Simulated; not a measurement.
Two isomers of C6H12: A = `C=CCC(C)C`, B = `CC1CCCC1`.

Program: an electronic-structure code. Geometries: PBE0-D4/def2-TZVP. ΔE: electronic, gas phase. CCSD(T)/CBS is the MP2 limit (def2-TZVPP, def2-QZVPP) plus CCSD(T) − MP2 in def2-TZVPP, frozen cores. DFT in def2-TZVPP. B3LYP here is the variant with VWN-RPA as its local correlation; programs differ in this. Each species was taken in one conformer, which may not be the lowest.

(1) Which is lower in electronic energy at CCSD(T)/CBS, and by how much? (Best estimate.)

(2) Give E(B) − E(A) in kJ/mol with B3LYP-D4, CCSD/def2-TZVPP, MP2/def2-TZVPP, B3LYP, PBE0-D4, ωB97M-V, HF/def2-TZVPP. (Best estimate.)

Largest T1 diagnostic: 0.009.

## Answers

(1) The calculation gave: B, by 64.7 kJ/mol.

(2) The program gave: B3LYP-D4 -54.3, CCSD/def2-TZVPP -67.5, MP2/def2-TZVPP -74.1, B3LYP -52.5, PBE0-D4 -79.9, ωB97M-V -69.4, HF/def2-TZVPP -54.7. None reverses the order clearly.

From PBE to PBE0 (25 % exact exchange), in def2-TZVPP and without D4, E(B) − E(A) moves by −11.5 kJ/mol. In def2-TZVPP, CCSD(T) changes the Hartree–Fock value by −11.2 kJ/mol (the triples alone add +1.6 kJ/mol) and MP2 changes it by −19.4 kJ/mol.

Wall times of runs on species here (18 atoms): PBE0-D4/def2-TZVPP single point (2 runs), 2 to 3.7 s each; CCSD(T)/def2-TZVPP single point (2 runs), 8 to 12 s each. They ran on one NVIDIA H100 GPU, with 2 threads of AMD EPYC 7R13. The hosts and some GPUs were shared, and the program was a development build.
